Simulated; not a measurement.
Program: an electronic-structure code.

The input (input.yaml):

```yaml
crystal:
  periodic: [false, false, false]
  atoms:
    - { symbol: Si, position_ang: [-0.769739, 0.675031, -0.687952] }
    - { symbol: H, position_ang: [1.552868, -0.377816, -0.517633] }
    - { symbol: O, position_ang: [0.970696, -0.02296, 0.162127] }
    - { symbol: H, position_ang: [-1.381921, -0.708626, -0.451875] }
    - { symbol: H, position_ang: [-1.164141, 1.160539, 0.699644] }
    - { symbol: H, position_ang: [0.792238, -0.726169, 0.795891] }
basis:
  gaussian: { orbitals: def2-TZVP }
hamiltonian:
  xc: pbe0
neb:
  order_check: false
  images: 7
  f_tol: 0.05
  max_iterations: 8
  spring: 0.1
  final_atoms:
    - { symbol: Si, position_ang: [-0.22685512, 0.21478992, -0.24230441] }
    - { symbol: H, position_ang: [0.69600634, 0.40384262, -1.3949438] }
    - { symbol: O, position_ang: [0.58199383, -0.26524584, 1.11081333] }
    - { symbol: H, position_ang: [-1.26335883, -0.77491416, -0.64491254] }
    - { symbol: H, position_ang: [-0.8699298, 1.50213533, 0.10443734] }
  initial_path: idpp
```

Run as:

```bash
$ dft run input.yaml --threads 2 --pin off --max-ram 3072MiB --backend cpu --events-out ev --progress --plain --runs-dir out
```

Problem. What happens when this is run?

Solution. The program refused the input.

```
Error: invalid value for `neb.final_atoms`: lists 5 atoms but crystal.atoms has 6 — the final endpoint must contain the same atoms in the same order
```

The PBE0/def2-TZVP path search behind this (6 atoms in its input) lasted 0.03 s of wall time on 2 threads of Arm Neoverse V1. The host was shared with other jobs. The program was a development build.
